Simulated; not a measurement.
One change: `C=C(C)CC` becomes `C=C(C)F`.

PBE0-D4/def2-TZVP geometries, multiplicity 1. Each molecule was computed in one conformer, which needn't be the lowest.

```csv
property,`C=C(C)CC`
HOMO–LUMO gap (ωB97M-V/def2-TZVPP) / eV,11.74
HOMO energy (PBE0/def2-TZVPP) / eV,-7.03
HOMO energy (PBE/def2-TZVPP) / eV,-5.93
"ideal-gas entropy at 298 K and 1 bar (rigid rotor, harmonic PBE0-D4/def2-TZVP) / J/(mol·K)",328
size of the dipole moment (PBE/def2-TZVPP) / D,0.59
HOMO–LUMO gap (B3LYP/def2-TZVPP) / eV,7.09
```

(1) What does the change do to each property? (An estimate is asked.)

Answers

(1) Computed: 
```csv
property,`C=C(C)F`,shift
HOMO–LUMO gap (ωB97M-V/def2-TZVPP) / eV,12.24,0.50
HOMO energy (PBE0/def2-TZVPP) / eV,-7.33,-0.30
HOMO energy (PBE/def2-TZVPP) / eV,-6.10,-0.17
"ideal-gas entropy at 298 K and 1 bar (rigid rotor, harmonic PBE0-D4/def2-TZVP) / J/(mol·K)",283,-45
size of the dipole moment (PBE/def2-TZVPP) / D,1.45,0.86
HOMO–LUMO gap (B3LYP/def2-TZVPP) / eV,7.35,0.26
```

The zero-point energy changes by -169.0 kJ/mol with -18 modes. Dipoles are sizes alone; their direction can turn.

B3LYP here is the variant with VWN-RPA as its local correlation; programs differ in this.

Positive LUMOs are unbound, so they and the gaps depend on the basis.

Wall times of runs on species here (9 to 15 atoms): PBE0-D4/def2-TZVPP single point (2 runs), 1.4 to 3.3 s each; B97M-V/def2-TZVPP single point (2 runs), 4.1 to 11 s each; PBE0-D4/def2-TZVP relaxation (2 runs), 11 to 42 s each; PBE0-D4/def2-TZVP vibrational analysis (2 runs), 53 s to 3.6 min each. They ran on 4 threads of Arm Neoverse V1. The hosts were shared, so the times are rough. The program was a development build.
